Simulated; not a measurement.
The input, for the program:

```yaml
crystal:
  periodic: [false, false, false]
  atoms:
    - {symbol: P, position_ang: [0.077593, -0.037948, 0.000000]}
    - {symbol: H, position_ang: [0.193543, -0.037948, -1.514668]}
    - {symbol: H, position_ang: [-1.940832, 2.358226, 0.000000]}
    - {symbol: H, position_ang: [-0.830664, -1.116186, 0.000000]}
    - {symbol: H, position_ang: [0.193543, -0.037948, 1.514668]}
basis:
  gaussian: {orbitals: STO-3G}
magnetization: {spin_polarized: false, initial_magnetization: 1}
correlation: {active_space: {window: {electrons: 1, orbitals: 2}, fixed_orbitals: true}}
```

```sh
$ dft run in.yaml --threads 1 --pin off --events-out ev --progress --plain --max-ram 2393MiB
```

Output:

```
142 factors; integrals over basis functions are off by at most 1.7e-5 eV
mean field evaluation 1: about -9214.9243 eV, gradient 8.0e0 eV
mean field evaluation 2: about -9214.9331 eV, gradient 8.0e0 eV
mean field evaluation 4: about -9221.9625 eV, gradient 6.8e0 eV
mean field evaluation 8: about -9222.2914 eV, gradient 6.2e-1 eV
mean field evaluation 16: about -9222.2955 eV, gradient 2.7e-6 eV
mean field -9222.29548440 eV, -338.9131079552 hartree, gradient 2.7e-6 eV, S^2 0.750000; 2 other end points of the search recorded, 0 dependent functions left out
reference -9222.29548440 eV, -338.9131079552 hartree; 10, 9 occupied and 3, 4 virtual orbitals, 142 factors
state -9222.29548440 eV, -338.9131079552 hartree
Total energy: -9222.29548440 eV, -338.9131079552 hartree
```

Natural occupations: 1.0000 0.0000.

Ran on 1 thread of Intel Xeon Platinum 8488C, shared host: 0.06 s wall, 0.16 GiB peak host memory.
